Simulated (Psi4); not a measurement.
# PH2 (SMILES [PH2]): CASSCF(7,8)/def2-TZVP (density fitting, density fitting for correlation, nat orbs yes, sweep point 5)

What is the energy change on altering one bond length of PH2 at CASSCF(7,8)/def2-TZVP (density fitting, density fitting for correlation, nat orbs yes, sweep point 5)? 

Program for the calculation: Psi4 1.11.

## Step 1: The molecule

PH2: 3 atoms, total charge 0, spin state doublet. SMILES: `[PH2]`. Geometry: relaxed at GFN2-xTB.

Bond lengths: P1–H2 1.392 Å, P1–H3 1.392 Å. Angles: H2–P1–H3 91.4°.

## Step 2: A single-point energy at CASSCF(7,8)/def2-TZVP (density fitting, density fitting for correlation, nat orbs yes, sweep point 5)

Input file calc.dat:

```
memory 1.6 GB

molecule geom {
  0 2
  P      0.97220740    -0.57211458     0.47749600
  H      0.21072336     1.94142903     0.32582658
  H     -1.18293076    -1.36933334    -0.80332258
  units au
  symmetry c1
}

set {
  reference rohf
  puream true
  scf_type df
  restricted_docc [5]
  active [8]
  mcscf_type df
  mcscf_maxiter 80
  mcscf_r_convergence 0.0001
  mcscf_e_convergence 1e-06
  nat_orbs true
  maxiter 150
}

energy("casscf/def2-TZVP")
```

Started as:

```console
$ psi4 -n 1 calc.dat calc.out
```

calc.out, cut to the lines that bear on the results:

```text
[...]
  Running in c1 symmetry.
[...]
  Nuclear repulsion =   11.669271140864288
[...]
  Multiplicity = 2
[...]
  Nalpha       = 9
  Nbeta        = 8
[...]
    Number of basis functions: 49
[...]
   @DF-ROHF iter   1:  -341.85720807994340   -4.51291e-01   2.89845e-03 DIIS
[...]
   @DF-ROHF iter   9:  -341.87624422135144   -7.33280e-12   5.95689e-09 DIIS
[...]
    Orbital Energies [Eh]
    ---------------------
    Doubly Occupied:
       1A    -79.947299     2A     -7.493176     3A     -5.385556
       4A     -5.385409     5A     -5.384889     6A     -0.825948
       7A     -0.526710     8A     -0.419635
    Singly Occupied:
       9A     -0.157266
[...]
Warning: iopen=0,opentype!=closed. Making iopen=1
[...]
      Warning! Maxstep = 0.54, scaling to 0.50
   @DF-MCSCF  2:   -341.920926461205   -2.8283e-02  2.46e-03  1.62e-06    8    1  TS
[...]
   @DF-MCSCF Final Energy: -341.933381600834934
[...]
   ==> Energetics <==
    SCF energy =         -341.876244221351442
    Total MCSCF energy = -341.933381600834934
[...]
 Multipole Moments:
 ------------------------------------------------------------------------------------
     Multipole            Electronic (a.u.)      Nuclear  (a.u.)        Total (a.u.)
 ------------------------------------------------------------------------------------
 L = 1.  Multiply by 2.5417464519 to convert [e a0] to [Debye]
 Dipole X            :          1.3268129           -1.5599025           -0.2330896
 Dipole Y            :         -0.7047900            0.8286003            0.1238103
 Dipole Z            :          0.0000000           -0.0000000            0.0000000
 Magnitude           :                                                    0.2639314
[...]
```

Wall time 19 s (1 thread of Intel Xeon Platinum 8259CL at 2.50GHz (Skylake/Cascade Lake), shared host); peak memory 0.2 GiB.

## Step 3: The distorted shape at the same level

Input file h2p.inp:

```
memory 1600 MB

molecule molecule1 {
  0 2
  P      1.35295698    -1.82890907     0.55333260
  H      0.21072336     1.94142903     0.32582658
  H     -0.80218118    -2.62612783    -0.72748598
  units bohr
  symmetry c1
}

set {
  basis def2-TZVP
  reference rohf
  puream true
  scf_type df
  restricted_docc [5]
  active [8]
  mcscf_type df
  mcscf_maxiter 80
  mcscf_r_convergence 0.0001
  mcscf_e_convergence 1e-06
  nat_orbs true
  maxiter 150
}

energy('casscf')
print_variables()
```

Started as:

```console
$ psi4 -n 1 h2p.inp h2p.out
```

h2p.out, cut to the lines that bear on the results:

```text
[...]
  Running in c1 symmetry.
[...]
  Nuclear repulsion =    9.711586888549226
[...]
  Multiplicity = 2
[...]
  Nalpha       = 9
  Nbeta        = 8
[...]
    Number of basis functions: 49
[...]
   @DF-ROHF iter   1:  -341.77143941405069   -6.13826e-01   2.90152e-03 DIIS
[...]
   @DF-ROHF iter  10:  -341.79786967090922   -4.03588e-12   5.23544e-09 DIIS
[...]
    Orbital Energies [Eh]
    ---------------------
    Doubly Occupied:
       1A    -79.995844     2A     -7.535127     3A     -5.426523
       4A     -5.426468     5A     -5.425783     6A     -0.798316
       7A     -0.481288     8A     -0.385251
    Singly Occupied:
       9A     -0.170195
[...]
Warning: iopen=0,opentype!=closed. Making iopen=1
[...]
   @DF-MCSCF Final Energy: -341.880941445705957
[...]
   ==> Energetics <==
    SCF energy =         -341.797869670909222
    Total MCSCF energy = -341.880941445705957
[...]
 Multipole Moments:
 ------------------------------------------------------------------------------------
     Multipole            Electronic (a.u.)      Nuclear  (a.u.)        Total (a.u.)
 ------------------------------------------------------------------------------------
 L = 1.  Multiply by 2.5417464519 to convert [e a0] to [Debye]
 Dipole X            :          1.5815754           -1.7376284           -0.1560530
 Dipole Y            :         -1.6750663            1.4353504           -0.2397159
 Dipole Z            :          0.0000000            0.0000000            0.0000000
 Magnitude           :                                                    0.2860354
[...]
```

Run time: 16 s. Hardware: 1 thread of Intel Xeon Platinum 8259CL at 2.50GHz (Skylake/Cascade Lake), shared host; peak memory 0.2 GiB.

## Step 4: What came out

Level: CASSCF(7,8)/def2-TZVP (density fitting, density fitting for correlation, nat orbs yes, sweep point 5).

```
                                                         quantity          value
                                        first shape: total energy  -341.93338 Eh
                  first shape: dipole moment (correlated density)         0.67 D
                                    distorted shape: total energy  -341.88094 Eh
              distorted shape: dipole moment (correlated density)         0.73 D
energy change with the P1–H2 bond stretched from 1.392 to 2.088 Å       1.427 eV
```

What this shows: With the P1–H2 bond stretched from 1.392 to 2.088 Å the energy rises by 1.43 eV (33 kcal/mol). The first shape isn't relaxed at this level, so the change isn't measured from a minimum.
